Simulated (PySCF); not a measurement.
Ranking problems on computed properties.

Species are written as SMILES; each is one conformer at its optimised geometry, gas phase, non-relativistic unless stated; the electronic structure was computed with PySCF and density fitting.

Dipoles, sizes and rotational constants follow the conformer. The torsions of the flexible species, by atom-mapped SMILES:
- `[SiH3:1][CH2:2][P:3]1[CH:4]=[CH:5][CH2:6][CH:7]=[CH:8]1`: Si1–C2–P3–C4 -48°
- `[CH3:1][O:2][CH2:3][C@H:4]([F:5])[O:6][CH2:7][F:8]`: C1–O2–C3–C4 85°, O2–C3–C4–F5 -66°, C3–C4–O6–C7 -164°, C4–O6–C7–F8 75°
- `[CH3:1][CH2:2][O:3][C:4]([F:5])([F:6])[O:7][CH3:8]`: C1–C2–O3–C4 95°, C2–O3–C4–F5 57°, O3–C4–O7–C8 -57°
- `[CH3:1][CH2:2][O:3][CH2:4][O:5][CH:6]([F:7])[F:8]`: C1–C2–O3–C4 180°, C2–O3–C4–O5 -69°, O3–C4–O5–C6 -71°, C4–O5–C6–F7 164°
- `[CH3:1][O:2][C@@H:3]([F:4])[CH2:5][O:6][CH2:7][F:8]`: C1–O2–C3–F4 68°, O2–C3–C5–O6 178°, C3–C5–O6–C7 97°, C5–O6–C7–F8 74°
- `[Cl:1][B:2]([Cl:3])[C:4]1=[CH:5][CH2:6][c:7]2[cH:8][cH:9][cH:10][cH:11][c:12]21`: Cl1–B2–C4–C5 -177°
- `[CH3:1][O:2][C@@H:3]([F:4])[C@H:5]([F:6])[O:7][CH3:8]`: C1–O2–C3–F4 70°, O2–C3–C5–F6 -173°, C3–C5–O7–C8 -170°

Task: Rank by lowest triplet excitation (Tamm–Dancoff), lowest first (TDA CAM-B3LYP/def2-SVPD at PBE0-D3(BJ)/def2-SVP geometries).
A. `[SiH3]CP1C=CCC=C1`
B. `CO[C@@H](F)COCF`
C. `FC(=C(F)F)F`
D. `CCOCOC(F)F`
E. `FC(F)(OC)OCC`
F. `COC[C@H](F)OCF`
G. `ClB(Cl)C1=CCc2ccccc21`
H. `Cc1cc([SiH3])c(C)[pH]1`

Result: H (2.75 eV), G (2.86 eV), A (3.74 eV), C (4.59 eV), F (7.35 eV), D (7.88 eV), B (8.07 eV), E (8.44 eV).

Task: Rank by electronic spatial extent ⟨r²⟩ about the centre of nuclear charge, highest first (CAM-B3LYP/def2-SVPD at PBE0-D3(BJ)/def2-SVP geometries).
A. `ClB(Cl)C1=CCc2ccccc21`
B. `F[C@@H](COC)OCF`
C. `F[C@H](OC)[C@@H](OC)F`
D. `CO[C@H](COCF)F`
E. `FC(F)(OC)OCC`
F. `FC(F)=C(F)F`

Result: A (2910 bohr²), D (1299 bohr²), B (1267 bohr²), C (1128 bohr²), E (1005 bohr²), F (489 bohr²).

Task: Rank by HOMO–LUMO gap, highest first (CAM-B3LYP/def2-SVPD at PBE0-D3(BJ)/def2-SVP geometries).
A. `CO[C@@H](F)[C@H](F)OC`
B. `CCOCOC(F)F`
C. `CCOC(F)(F)OC`
D. `COC[C@H](F)OCF`
E. `[SiH3]CP1C=CCC=C1`
F. `C1=C(B(Cl)Cl)c2ccccc2C1`
G. `Cc1cc([SiH3])c(C)[pH]1`

Result: C (11.53 eV), A (11.29 eV), B (11.16 eV), D (10.56 eV), E (7.94 eV), G (7.31 eV), F (6.81 eV).

Task: By how much do the two ends of that ranking differ?

Result: By 4.72 eV, between `CCOC(F)(F)OC` and `ClB(Cl)C1=CCc2ccccc21`.

Task: Rank by lowest singlet excitation, highest first (TDDFT CAM-B3LYP/def2-SVPD at PBE0-D3(BJ)/def2-SVP geometries).
A. `COC[C@H](F)OCF`
B. `CCOC(F)(F)OC`
C. `FC(F)=C(F)F`
D. `CCOCOC(F)F`

Result: B (8.60 eV), D (8.07 eV), A (7.55 eV), C (6.68 eV).

Task: Rank by static isotropic polarisability, lowest first (CAM-B3LYP/def2-SVPD at PBE0-D3(BJ)/def2-SVP geometries).
A. `ClB(Cl)C1=CCC2=CC=CC=C21`
B. `CCOCOC(F)F`
C. `FC(F)=C(F)F`
D. `Cc1cc([SiH3])c(C)[pH]1`
E. `C1=CCC=CP1C[SiH3]`

Result: C (29.0 au), B (61.7 au), E (121.1 au), D (124.7 au), A (142.1 au).

Task: Rank by smallest rotational constant, lowest first (PBE0-D3(BJ)/def2-SVP).
A. `CCOCOC(F)F`
B. `FC(F)=C(F)F`
C. `Cc1cc([SiH3])c(C)[pH]1`
D. `CCOC(F)(F)OC`
E. `ClB(Cl)C1=CCc2ccccc21`
F. `[C@@H]([C@@H](OC)F)(F)OC`

Result: E (0.348 GHz), C (0.721 GHz), A (0.889 GHz), F (1.018 GHz), D (1.325 GHz), B (2.051 GHz).

Wall time of the runs with 6 to 19 atoms in the input: PBE0-D3(BJ)/def2-SVP geometry optimisation (6 runs), 20 s to 3.4 min each; TDDFT CAM-B3LYP/def2-SVPD (9 runs), 16 s to 5.4 min each. They ran on one thread of Arm Neoverse V1 or Arm Neoverse V2. The times give a sense of scale, and aren't a controlled comparison. The hosts were shared with other jobs.
